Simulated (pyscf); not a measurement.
Elementary routes open to HB=O + H₂C=CH₂ in the gas phase (singlet surface):
A. H₂C=CH–B=O + H₂ (B–H, C–H broken; B–C, H–H formed)
B. H₃C–CH₂–B=O (B–H broken; B–C, C–H formed)
C. H₂C=CH–BH–OH (C–H broken; B–C, H–O formed)
D. H₂B–O–CH=CH₂ (C–H broken; B–H, C–O formed)

Optimised with ωB97X-D3(BJ)/def2-SVP in PySCF.

### Question
Rank the routes by free-energy barrier at 900 K, lowest first, for ωB97M-D3(BJ)/def2-TZVP energies (ideal gas, 1 atm, RRHO with modes under 100 cm⁻¹ raised to 100, one conformer, R ln 2 for chiral ones without a mode under 150 cm⁻¹).

### Answer
C (73.8 kcal/mol), B (77.5 kcal/mol), A (93.3 kcal/mol), D (103.5 kcal/mol)

Route C is the fastest of these, ahead of the next by 3.8 kcal/mol. The most stable products are those of B (ΔG = -6.9 kcal/mol), whose barrier is 3.8 kcal/mol higher: the kinetic and the thermodynamic product differ. At 298 K C is still the fastest. B: On the product side the descent ends in a point that may be a rotor saddle (no frequency run), 2.5 kcal/mol over the lowest minimum found and 83.6 kcal/mol under the saddle at ωB97X-D3(BJ)/def2-TZVP. C: On the product side the descent ends in a point that may be a rotor saddle (no frequency run), 1.6 kcal/mol over the lowest minimum found and 62.6 kcal/mol under the saddle at ωB97X-D3(BJ)/def2-TZVP. Under all of these lies the exit to cyclic C₂H₅BO (SMILES B1CCO1) (barrier +33.3 kcal/mol at ωB97M-D3(BJ)/def2-TZVP). Only these routes are compared; each barrier is that of the saddle found, and lower ones may exist.
